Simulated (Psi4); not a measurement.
**U-wB97M-V/cc-pVTZ (sweep point 3) run of CH4FSi (SMILES C[SiH]F)**

Aim: energy and one-electron properties of CH4FSi. 

Program for the calculation: Psi4 1.11.

## 1. The system as given

CH4FSi: 7 atoms, total charge 0, spin state doublet. SMILES: `C[SiH]F`. The coordinates come from a PBE0-D4/def2-TZVP relaxation.

Bond lengths: C1–Si2 1.864 Å, Si2–F3 1.609 Å, C1–H4 1.091 Å, C1–H5 1.093 Å, C1–H6 1.094 Å, Si2–H7 1.494 Å. Angles: C1–Si2–F3 108.7°, C1–Si2–H7 111.7°, F3–Si2–H7 106.7°, Si2–C1–H4 111.5°, Si2–C1–H5 109.9°, Si2–C1–H6 110.0°, H4–C1–H5 108.4°, H4–C1–H6 108.5°, H5–C1–H6 108.5°.

## 2. The charge distribution at U-wB97M-V/cc-pVTZ (sweep point 3)

Contents of ch4fsi.inp:

```
memory 1.6 GB

molecule {
  0 2
  C     -0.653500     0.389500    -0.298000
  Si     0.917400    -0.594100    -0.104100
  F      0.640700    -1.812800     0.909600
  H     -1.444900    -0.207800    -0.754100
  H     -0.470200     1.260900    -0.931700
  H     -1.000700     0.738300     0.679600
  H      2.011300     0.226000     0.498700
  symmetry c1
}

set basis cc-pVTZ
set reference uks
set puream true
set scf_type pk
set dft_radial_points 99
set dft_spherical_points 590
set maxiter 150

e_tot, wfn = energy('wb97m-v', return_wfn=True)
oeprop(wfn, 'DIPOLE', 'QUADRUPOLE', 'MULLIKEN_CHARGES', 'LOWDIN_CHARGES')
```

Run with:

```bash
$ psi4 -i ch4fsi.inp -o ch4fsi.out -n 1
```

ch4fsi.out:

```text
Psi4 1.11 release

   => Loading Basis Set <=

    Name: CC-PVTZ
    Role: ORBITAL
    Keyword: BASIS

         ---------------------------------------------------------
                                   SCF
                              UKS Reference
                        1 Threads,   1525 MiB Core
         ---------------------------------------------------------

  ==> Geometry <==

    Molecular point group: c1
    Full point group: C1

    Geometry (in Angstrom), charge = 0, multiplicity = 2:

       Center              X                  Y                   Z               Mass
    ------------   -----------------  -----------------  -----------------  -----------------
         C           -1.115113827748     1.093461015053    -0.461174546695    12.000000000000
         SI           0.455786172252     0.109861015053    -0.267274546695    27.976926534650
         F            0.179086172252    -1.108838984947     0.746425453305    18.998403162730
         H           -1.906513827748     0.496161015053    -0.917274546695     1.007825032230
         H           -0.931813827748     1.964861015053    -1.094874546695     1.007825032230
         H           -1.462313827748     1.442261015053     0.516425453305     1.007825032230
         H            1.549686172252     0.929961015053     0.335525453305     1.007825032230

  Running in c1 symmetry.

  Rotational constants: A =      0.75453  B =      0.22857  C =      0.18675 [cm^-1]
  Rotational constants: A =  22620.26884  B =   6852.29572  C =   5598.55578 [MHz]
  Nuclear repulsion =  106.882451970993884

  Charge       = 0
  Multiplicity = 2
  Electrons    = 33
  Nalpha       = 17
  Nbeta        = 16

  ==> Algorithm <==

  SCF Algorithm Type is PK.
  DIIS enabled.
  MOM disabled.
  Fractional occupation disabled.
  Guess Type is SAD.
  Energy threshold   = 1.00e-06
  Density threshold  = 1.00e-06
  Integral threshold = 1.00e-12

  ==> Primary Basis <==

  Basis Set: CC-PVTZ
    Blend: CC-PVTZ
    Number of shells: 56
    Number of basis functions: 150
    Number of Cartesian functions: 169
    Spherical Harmonics?: true
    Max angular momentum: 3

  ==> DFT Potential <==

   => LibXC <=

    Version 7.1.2

   => Composite Functional: WB97M-V <=

    wB97M-V Hyb-GGA Exchange-Correlation Functional

    Deriv               =              1
    GGA                 =           TRUE
    Meta                =           TRUE

    Exchange Hybrid     =           TRUE
    MP2 Hybrid          =          FALSE

   => Exchange-Correlation Functionals <=

    1.0000   wB97M-V exchange-correlation functional

   => Exact (HF) Exchange <=

    0.8500            HF,LR [omega = 0.3000]
    0.1500               HF

   => LibXC Density Thresholds  <==

    XC_HYB_MGGA_XC_WB97M_V:  1.00E-13

   => VV10 Non-Local Parameters <=

    VV10 B              =     6.0000E+00
    VV10 C              =     1.0000E-02

   => Molecular Quadrature <=

    Radial Scheme          =       TREUTLER
    Pruning Scheme         =           NONE
    Nuclear Scheme         =       TREUTLER

    Blocking Scheme        =         OCTREE
    BS radius alpha        =              1
    Pruning alpha          =              1
    Radial Points          =             99
    Spherical Points       =            590
    Total Points           =         390378
    Total Blocks           =           2822
    Max Points             =            256
    Max Functions          =            150
    Weights Tolerance      =       1.00E-15

  ==> Integral Setup <==

  Using integral reordering PK algorithm.
  Sizing the integral batches needed.
  Building batch lookup table.
   Calculation information:
      Number of atoms:                   7
      Number of AO shells:              56
      Number of primitives:            144
      Number of atomic orbitals:       169
      Number of basis functions:       150

      Integral cutoff                 1.00e-12
      Number of threads:                 1

	Batch   1 pq = [       0,   11325] index = [             0,64133475] size =     64133475
  Task number: 3
  Buffer size: 30375000
  Buffer per thread: 2
  We computed 1317368 shell quartets total.
  Whereas there are 1274406 unique shell quartets.
     3.37 percent of shell quartets recomputed by reordering.

  Computing range-separated integrals for PK
  wK Task number: 2
  wK Buffer size: 60750000
  wK Buffer per thread: 2
  We computed 1282217 wK shell quartets total.
  Whereas there are 1274406 wK unique shell quartets.
     0.61 percent of shell quartets recomputed by reordering.

  ==> DiskJK: Disk-Based J/K Matrices <==

    J tasked:                  Yes
    K tasked:                  Yes
    wK tasked:                 Yes
    Omega:               3.000E-01
    Memory [MiB]:             1029
    Schwarz Cutoff:          1E-12

  Cached 3.4% of DFT collocation blocks in 0.109 [GiB].

  Minimum eigenvalue in the overlap matrix is 1.7982800186E-03.
  Reciprocal condition number of the overlap matrix is 2.6576346051E-04.
    Using symmetric orthogonalization.

  ==> Pre-Iterations <==

  SCF Guess: Superposition of Atomic Densities via on-the-fly atomic UHF (no occupation information).

   -------------------------
    Irrep   Nso     Nmo
   -------------------------
     A        150     150
   -------------------------
    Total     150     150
   -------------------------

  ==> Iterations <==

                        Total Energy        Delta E     RMS |[F,P]|

   @UKS iter SAD:  -429.16169920111656   -4.29162e+02   0.00000e+00
   @UKS iter   1:  -429.68608717967891   -5.24388e-01   4.12421e-03 DIIS/ADIIS
   @UKS iter   2:  -429.74168345271960   -5.55963e-02   3.54824e-03 DIIS/ADIIS
   @UKS iter   3:  -429.84784814615529   -1.06165e-01   4.56164e-04 DIIS/ADIIS
   @UKS iter   4:  -429.84920417606867   -1.35603e-03   1.69435e-04 DIIS/ADIIS
   @UKS iter   5:  -429.84951972048140   -3.15544e-04   3.75584e-05 DIIS
   @UKS iter   6:  -429.84954456372179   -2.48432e-05   7.81252e-06 DIIS
   @UKS iter   7:  -429.84954730462516   -2.74090e-06   2.33480e-06 DIIS
   @UKS iter   8:  -429.84954766367264   -3.59047e-07   8.23755e-07 DIIS
  Energy and wave function converged.

  ==> Post-Iterations <==

   Electrons on quadrature grid:
      Nalpha   =   16.9999999808 ; deviation = -1.922e-08
      Nbeta    =   16.0000002602 ; deviation = 2.602e-07
      Ntotal   =   33.0000002410 ; deviation = 2.410e-07

   @Spin Contamination Metric:   8.437374827E-04
   @S^2 Expected:                7.500000000E-01
   @S^2 Observed:                7.508437375E-01
   @S   Expected:                5.000000000E-01
   @S   Observed:                5.000000000E-01

    Orbital Energies [Eh]
    ---------------------

    Alpha Occupied:

       1A    -66.452252     2A    -24.888029     3A    -10.339825
       4A     -5.472217     5A     -3.789861     6A     -3.786396
       7A     -3.783344     8A     -1.313913     9A     -0.833937
      10A     -0.652147    11A     -0.561287    12A     -0.554515
      13A     -0.534666    14A     -0.518753    15A     -0.506585
      16A     -0.427074    17A     -0.286764

    Alpha Virtual:

      18A      0.088727    19A      0.096325    20A      0.152269
      21A      0.155977    22A      0.161662    23A      0.178030
      24A      0.253789    25A      0.291181    26A      0.295806
      27A      0.301243    28A      0.311625    29A      0.335268
      30A      0.366753    31A      0.397332    32A      0.405513
      33A      0.423270    34A      0.462361    35A      0.519288
      36A      0.528001    37A      0.532623    38A      0.602980
      39A      0.650570    40A      0.733654    41A      0.741459
      42A      0.791219    43A      0.830162    44A      0.875118
      45A      0.923208    46A      0.936386    47A      0.943801
      48A      0.960990    49A      0.991508    50A      1.002233
      51A      1.040062    52A      1.052183    53A      1.062292
      54A      1.074820    55A      1.107367    56A      1.149748
      57A      1.190062    58A      1.219245    59A      1.263718
      60A      1.289666    61A      1.303567    62A      1.328214
      63A      1.345071    64A      1.357012    65A      1.416057
      66A      1.427309    67A      1.440333    68A      1.498983
      69A      1.549189    70A      1.562100    71A      1.603838
      72A      1.626371    73A      1.786079    74A      2.143274
      75A      2.188898    76A      2.193823    77A      2.292932
      78A      2.303021    79A      2.347117    80A      2.403253
      81A      2.471711    82A      2.566077    83A      2.603227
      84A      2.749173    85A      2.784655    86A      2.804805
      87A      2.855063    88A      2.861096    89A      2.879490
      90A      2.978911    91A      3.011551    92A      3.071103
      93A      3.085728    94A      3.123269    95A      3.151127
      96A      3.247784    97A      3.349702    98A      3.360558
      99A      3.380492   100A      3.406412   101A      3.468527
     102A      3.483397   103A      3.503116   104A      3.525244
     105A      3.573077   106A      3.590442   107A      3.661983
     108A      3.803253   109A      3.813355   110A      3.855187
     111A      3.877563   112A      3.977162   113A      4.002820
     114A      4.009336   115A      4.055339   116A      4.091464
     117A      4.130324   118A      4.143235   119A      4.145353
     120A      4.291237   121A      4.528329   122A      4.730739
     123A      4.740896   124A      4.782979   125A      4.811103
     126A      4.862736   127A      4.942063   128A      5.055573
     129A      5.083452   130A      5.103029   131A      5.178459
     132A      5.269175   133A      5.286610   134A      5.385985
     135A      5.813884   136A      5.820399   137A      7.004255
     138A      7.005495   139A      7.015864   140A      7.028708
     141A      7.031910   142A      7.046826   143A      7.067239
     144A      8.457357   145A      8.474782   146A      8.711867
     147A      8.752382   148A      8.865648   149A     11.096380
     150A     12.566834

    Beta Occupied:

       1A    -66.449003     2A    -24.885791     3A    -10.338625
       4A     -5.468320     5A     -3.784100     6A     -3.780993
       7A     -3.779539     8A     -1.309283     9A     -0.829861
      10A     -0.639995    11A     -0.555618    12A     -0.543881
      13A     -0.525263    14A     -0.512490    15A     -0.501487
      16A     -0.417201

    Beta Virtual:

      17A     -0.016726    18A      0.096187    19A      0.102538
      20A      0.155791    21A      0.161836    22A      0.166223
      23A      0.184242    24A      0.262618    25A      0.299356
      26A      0.305127    27A      0.310660    28A      0.327772
      29A      0.344359    30A      0.373838    31A      0.402371
      32A      0.418063    33A      0.438199    34A      0.481436
      35A      0.521656    36A      0.530099    37A      0.533805
      38A      0.609436    39A      0.660288    40A      0.738532
      41A      0.749695    42A      0.800243    43A      0.839213
      44A      0.886733    45A      0.939073    46A      0.945788
      47A      0.949795    48A      0.971363    49A      1.003073
      50A      1.017162    51A      1.051053    52A      1.068360
      53A      1.074641    54A      1.085914    55A      1.130088
      56A      1.163135    57A      1.201416    58A      1.225219
      59A      1.291446    60A      1.308930    61A      1.325993
      62A      1.354042    63A      1.360527    64A      1.368073
      65A      1.431721    66A      1.442718    67A      1.450399
      68A      1.518405    69A      1.559872    70A      1.575651
      71A      1.617559    72A      1.634174    73A      1.794418
      74A      2.160266    75A      2.195440    76A      2.228484
      77A      2.302320    78A      2.312148    79A      2.357291
      80A      2.424519    81A      2.482017    82A      2.578381
      83A      2.610889    84A      2.758002    85A      2.789858
      86A      2.810134    87A      2.858468    88A      2.867188
      89A      2.889710    90A      2.986677    91A      3.015946
      92A      3.076894    93A      3.090454    94A      3.130409
      95A      3.157040    96A      3.260316    97A      3.363343
      98A      3.370487    99A      3.394351   100A      3.418105
     101A      3.478041   102A      3.489458   103A      3.513408
     104A      3.567623   105A      3.592059   106A      3.601106
     107A      3.687279   108A      3.807467   109A      3.819112
     110A      3.875276   111A      3.907525   112A      4.000554
     113A      4.020052   114A      4.023510   115A      4.071262
     116A      4.107837   117A      4.134401   118A      4.146896
     119A      4.149266   120A      4.293856   121A      4.544419
     122A      4.733996   123A      4.744786   124A      4.805542
     125A      4.825165   126A      4.869534   127A      4.947960
     128A      5.061594   129A      5.088239   130A      5.106188
     131A      5.183098   132A      5.273550   133A      5.290821
     134A      5.393840   135A      5.822716   136A      5.824877
     137A      7.008268   138A      7.009352   139A      7.019942
     140A      7.031935   141A      7.035946   142A      7.049109
     143A      7.069541   144A      8.464420   145A      8.481970
     146A      8.720125   147A      8.755842   148A      8.870970
     149A     11.101252   150A     12.570328

    Final Occupation by Irrep:
              A
    DOCC [    16 ]
    SOCC [     1 ]
    NA   [    17 ]
    NB   [    16 ]

  @UKS Final Energy:  -429.84954766367264

   => Energetics <=

    Nuclear Repulsion Energy =            106.8824519709938841
    One-Electron Energy =                -806.7181652839037724
    Two-Electron Energy =                 298.2335270804190941
    DFT Exchange-Correlation Energy =     -28.3831526509575909
    Empirical Dispersion Energy =           0.0000000000000000
    VV10 Nonlocal Energy =                  0.1357912197757207
    Total Energy =                       -429.8495476636726380

  UHF NO Occupations:
  HONO-2 :   15  A 1.9999321
  HONO-1 :   16  A 1.9997387
  HONO-0 :   17  A 1.0000000
  LUNO+0 :   18  A 0.0002613
  LUNO+1 :   19  A 0.0000679
  LUNO+2 :   20  A 0.0000467
  LUNO+3 :   21  A 0.0000179

Computation Completed

Properties will be evaluated at   0.000000,   0.000000,   0.000000 [a0]

Properties computed using the SCF density matrix

 Multipole Moments:

 ------------------------------------------------------------------------------------
     Multipole            Electronic (a.u.)      Nuclear  (a.u.)        Total (a.u.)
 ------------------------------------------------------------------------------------

 L = 1.  Multiply by 2.5417464519 to convert [e a0] to [Debye]
 Dipole X            :          2.5007118           -2.7379416           -0.2372298
 Dipole Y            :         -5.0668448            5.5794419            0.5125971
 Dipole Z            :          1.4672337           -1.7976210           -0.3303873
 Magnitude           :                                                    0.6543619

 ------------------------------------------------------------------------------------

	total time  =        271 seconds =       4.52 minutes

Properties will be evaluated at   0.000000,   0.000000,   0.000000 [a0]
OEProp: No title given, name of density matrix used for the following properties is 'SCF alpha density'

 Multipole Moments:

 ------------------------------------------------------------------------------------
     Multipole            Electronic (a.u.)      Nuclear  (a.u.)        Total (a.u.)
 ------------------------------------------------------------------------------------

 L = 1.  Multiply by 2.5417464519 to convert [e a0] to [Debye]
 Dipole X            :          2.5007118           -2.7379416           -0.2372298
 Dipole Y            :         -5.0668448            5.5794419            0.5125971
 Dipole Z            :          1.4672337           -1.7976210           -0.3303873
 Magnitude           :                                                    0.6543619

 L = 2.  Multiply by 1.3450342976 to convert [e a0^2] to [Debye ang]
 Quadrupole XX       :        -89.4250428           70.3530313          -19.0720116
 Quadrupole XY       :         42.0746804          -42.3060112           -0.2313308
 Quadrupole XZ       :        -18.2226283           18.2730006            0.0503723
 Quadrupole YY       :       -110.6441065           90.9208393          -19.7232673
 Quadrupole YZ       :         44.8359288          -44.4071844            0.4287444
 Quadrupole ZZ       :        -54.1962738           34.6749159          -19.5213579
 Traceless XX        :         -4.6699018            5.0367691            0.3668673
 Traceless YY        :        -25.8889655           25.6045771           -0.2843884
 Traceless ZZ        :         30.5588673          -30.6413462           -0.0824790

 ------------------------------------------------------------------------------------
  Mulliken Charges: (a.u.)
   Center  Symbol    Alpha    Beta     Spin     Total
       1     C     3.22354  3.18542  0.03812 -0.40896
       2    SI     7.23998  6.40503  0.83495  0.35499
       3     F     4.65473  4.61645  0.03828 -0.27118
       4     H     0.44000  0.44064 -0.00064  0.11936
       5     H     0.44470  0.44539 -0.00069  0.10990
       6     H     0.45232  0.42846  0.02386  0.11921
       7     H     0.54473  0.47860  0.06613 -0.02334

   Total alpha = 17.00000, Total beta = 16.00000, Total charge = -0.00000

  Lowdin Charges: (a.u.)
   Center  Symbol    Alpha    Beta     Spin     Total
       1     C     3.03532  2.97525  0.06007 -0.01057
       2    SI     7.34088  6.53176  0.80912  0.12736
       3     F     4.48235  4.43097  0.05138  0.08668
       4     H     0.51387  0.51073  0.00314 -0.02461
       5     H     0.51250  0.51020  0.00229 -0.02270
       6     H     0.52259  0.50041  0.02218 -0.02299
       7     H     0.59249  0.54068  0.05181 -0.13317

  Total alpha = 17.00000, Total beta = 16.00000, Total charge = -0.00000

    Psi4 run time: 0:04:30.99
```

It took 4.6 min on 1 thread of AMD EPYC 7R43 (Zen 3), shared host; peak memory 1.4 GiB.

Atomic charges (e):

```csv
atom,Löwdin,Mulliken
C1,-0.011,-0.409
Si2,+0.127,+0.355
F3,+0.087,-0.271
H4,-0.025,+0.119
H5,-0.023,+0.110
H6,-0.023,+0.119
H7,-0.133,-0.023
```

## 3. Results

Level: U-wB97M-V/cc-pVTZ (sweep point 3).

| quantity | value |
| --- | --- |
| total energy | -429.84955 Eh |
| dipole moment | 1.66 D |
| HOMO energy (highest over α and β) | -7.80 eV |
| LUMO energy (lowest over α and β) | -0.46 eV |
| ⟨S²⟩ | 0.751 |
